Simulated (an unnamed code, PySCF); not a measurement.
System: tellurium atom, Te, charge 0, multiplicity 3.

Property: electron affinity (to the doublet state of charge -1; a negative value means that the extra electron is unbound and the number depends on the basis; each state is the SCF solution reached for its spin), in eV. Correlated levels leave the core frozen unless marked. UHF or UKS for open shells. No spin-orbit coupling. The frozen core is the preceding noble-gas configuration, with the filled d and f shells of earlier blocks. In def2 rows, elements after Kr have scalar-relativistic effective core potentials. Anions need diffuse functions: def2-D sets add few. CBS(X,Y): correlation extrapolated as X^-3; Hartree-Fock from the larger set. The bracket is a focal-point correction in the basis named.

```csv
level,program,electron affinity (eV),minus last row
HF/def2-SVPD,unnamed code,1.08,-0.99
SVWN5/def2-TZVPD,unnamed code,2.31,0.24
PBE/def2-TZVPD,unnamed code,2.07,0.00
r2SCAN/def2-TZVPD,unnamed code,2.03,-0.04
PBE0/def2-TZVPD,unnamed code,2.02,-0.05
BHLYP/def2-TZVPD,unnamed code,1.96,-0.11
M06-2X/def2-TZVPD,PySCF,1.76,-0.31
wB97M-V/def2-TZVPD,unnamed code,1.99,-0.08
wB97X/def2-TZVPD,unnamed code,2.14,0.07
B2PLYP/def2-TZVPD,unnamed code,1.98,-0.09
MP2/def2-TZVPPD,unnamed code,1.79,-0.28
MP2/def2-QZVPPD,unnamed code,1.90,-0.17
"MP2/CBS(def2-TZVPPD,def2-QZVPPD)",unnamed code,1.98,-0.09
SCS-MP2/def2-QZVPPD,unnamed code,1.91,-0.16
CCSD/def2-SVPD,unnamed code,1.70,-0.37
CCSD/def2-QZVPPD,unnamed code,1.91,-0.16
"CCSD/CBS(def2-TZVPPD,def2-QZVPPD)",unnamed code,1.99,-0.08
CCSD(T)/def2-SVPD,unnamed code,1.74,-0.33
"RI-MP2/CBS(def2-TZVPPD,def2-QZVPPD)+[CCSD(T)-MP2]/def2-SVPD",unnamed code,2.01,-0.06
"RI-MP2/CBS(def2-TZVPPD,def2-QZVPPD)+[CCSD(T)-MP2]/def2-TZVPPD",unnamed code,2.04,-0.03
"CCSD(T)/CBS(def2-TZVPPD,def2-QZVPPD)",unnamed code,2.07,0.00
```

The unnamed code is a program for electronic structure.
